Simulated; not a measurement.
Cartesian coordinates in Å:
```
C 0.853 -0.790 0.812
C 0.165 0.518 0.438
C -0.628 0.406 -0.814
N -1.861 0.550 -0.924
F 0.159 0.110 -1.879
H 1.429 -0.663 1.730
H 1.535 -1.117 0.026
H 0.120 -1.582 0.980
H -0.517 0.845 1.223
H 0.914 1.303 0.293
H -2.170 0.421 -1.886
```

The species carries charge 0 and has multiplicity 1.

(1) List the ωB97M-V/def2-TZVPP orbital energies in eV. (An estimate is asked.)

## Answers

(1) The calculation gave: Occupied: -678.08, -394.41, -284.85, -281.98, -281.53, -37.23, -28.46, -24.96, -21.45, -19.23, -17.72, -16.61, -16.28, -15.18, -14.28, -13.52, -12.73, -12.58, -11.25, -10.97. Lowest empty: 2.28, 2.92, 3.52, 3.86, 4.32, 4.83, 5.09, 5.34.

Wall times of runs on this molecule (11 atoms): B97M-V/def2-TZVPP single point, 7 s; wB97M-V/def2-TZVPP single point, 8.5 s. They ran on 4 threads of Arm Neoverse V1. The hosts were shared with other jobs. The program was a development build.
